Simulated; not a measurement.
C4H6F2 can be A, `C[C@@]1(F)C[C@H]1F`, or B, `FC1(F)CCC1`.

Isolated molecules relaxed with PBE0-D4/def2-TZVP; ΔE leaves out vibrations. CCSD(T)/CBS adds triple-zeta CCSD(T) − MP2 to the extrapolated MP2 energy (def2 sets, frozen cores). DFT in def2-TZVPP. B3LYP here is the variant with VWN-RPA as its local correlation; programs differ in this.

Question: Which isomer does CCSD(T)/CBS put lower? Give the gap. (An estimate is asked.)

Answer: the program gave: B, by 67.1 kJ/mol.

Question: Give E(B) − E(A) in kJ/mol with B3LYP-D4, MP2/def2-TZVPP, CCSD(T)/def2-TZVPP, HF/def2-TZVPP, ωB97M-V, PBE-D4, r2SCAN-D4. (Estimate.)

Answer: The calculation gave: B3LYP-D4 -57.5, MP2/def2-TZVPP -66.8, CCSD(T)/def2-TZVPP -68.0, HF/def2-TZVPP -65.3, ωB97M-V -64.2, PBE-D4 -58.9, r2SCAN-D4 -59.1. None reverses the order clearly.

Largest T1 diagnostic: 0.011.

From PBE to PBE0 (25 % exact exchange), in def2-TZVPP and without D4, E(B) − E(A) moves by −4.2 kJ/mol.

Wall times of runs on species here (12 atoms): PBE-D4/def2-TZVPP single point (2 runs), 2.5 to 2.8 s each; CCSD(T)/def2-TZVPP single point (2 runs), 4.5 to 5.3 min each. They ran on 4 threads of Arm Neoverse V1 (where recorded). Some hosts were shared, and the program was a development build.
